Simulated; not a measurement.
**How far each method lies from full CI for HBAl, doublet**

Geometry: a point of a breathe scan, not a stationary point.

```xyz
3

B     0.0000   -0.1183    0.4042
Al    0.0000   -0.0429   -2.3213
H     0.0000    0.1612    1.9170
```

Basis 6-31G. Correlated methods freeze the noble-gas cores, which leaves 7 electrons in 18 orbitals. Prefix R: restricted or restricted open-shell reference; prefix U: unrestricted. Active spaces: valence = (7e, 9o) chosen from the atoms' valence shells; pair = (3e, 3o) about the gap.

Full CI is exact within this basis and frozen core; it isn't the basis-set limit. The frozen core follows each run's orbitals, which can shift R against U totals by a few meV.

For open shells CISD is restricted-active-space CI with the open shells as a complete middle space.

```
UHF ⟨S²⟩                          : 0.808
T1 diagnostic (RCCSD)             : 0.0527
largest doubles amplitude (RCCSD) : 0.091
T1 diagnostic (UCCSD)             : 0.0563
```

```csv
level,E − E(RHF) (eV)
UHF,-0.0736
RMP2,-1.9091
UMP2,-1.9034
RCCSD,-2.8564
UCCSD,-2.8567
RCCSD(T),-2.9524
UCCSD(T),-2.9493
```

Task: Estimate how far full CI in 6-31G lies from RCCSD(T). The table doesn't fix it; the size of (T) and the diagnostics are the guide.

Result: Full CI in 6-31G lies 6.2 kJ/mol below RCCSD(T), which is 67 % of the (T) step (-9.3 kJ/mol). T1 is raised, and the rest is a large part of (T). The miss exceeds 1 kcal/mol.

The other levels:

| level | E − E(full CI) (kJ/mol) | share of correlation (%) | wall time |
| --- | --- | --- | --- |
| CISD | 34.9 | 88.00 | 0.51 s |
| BCCD(T) | 5.7 | 98.06 | 1.7 s |
| RCCSDT | 1.0 | 99.66 | – |
| UCCSDT | 1.0 | 99.66 | – |
| RCCSDT(Q) | 0.2 | 99.92 | 3.5 s |
| UCCSDT(Q) | 0.2 | 99.94 | 3.2 s |
| RCCSDTQ | 0.1 | 99.98 | 18 s |
| UCCSDTQ | 0.0 | 99.98 | 17 s |
| CASSCF (pair space) | 231.4 | 20.51 | – |
| NEVPT2 (pair space) | 93.2 | 67.97 | 1.4 s |
| MRCISD (pair space) | 26.0 | 91.06 | – |
| MRCISD+Q (pair space) | 0.6 | 99.81 | 1.4 s |
| CASSCF (valence space) | 61.2 | 78.97 | – |
| NEVPT2 (valence space) | 17.5 | 93.98 | 2.6 s |
| MRCISD (valence space) | 1.7 | 99.40 | – |
| MRCISD+Q (valence space) | 0.5 | 99.83 | 3.5 s |
| MRCISD+Q(relaxed) (valence space) | -0.4 | 100.14 | 6 s |

The correlation energy at full CI, counted from RHF, is -3.017 eV. That run took 18 s on 1 thread of Intel Xeon 6975P-C, shared host over 1,249,920 determinants.

Times hold each run's SCF and search for its determinant on a shared host, so for small cases they say little of a method's own cost; they ran on 1 thread of Intel Xeon 6975P-C.

The full-CI state has the irrep A' of Cs, in the program's axes.

Natural occupations of full CI about the gap: 1.938 1.923 1.860 0.965 0.088 0.071 0.048 0.044 0.034 0.007; effectively unpaired electrons, Σ n²(2−n)², 1.17.
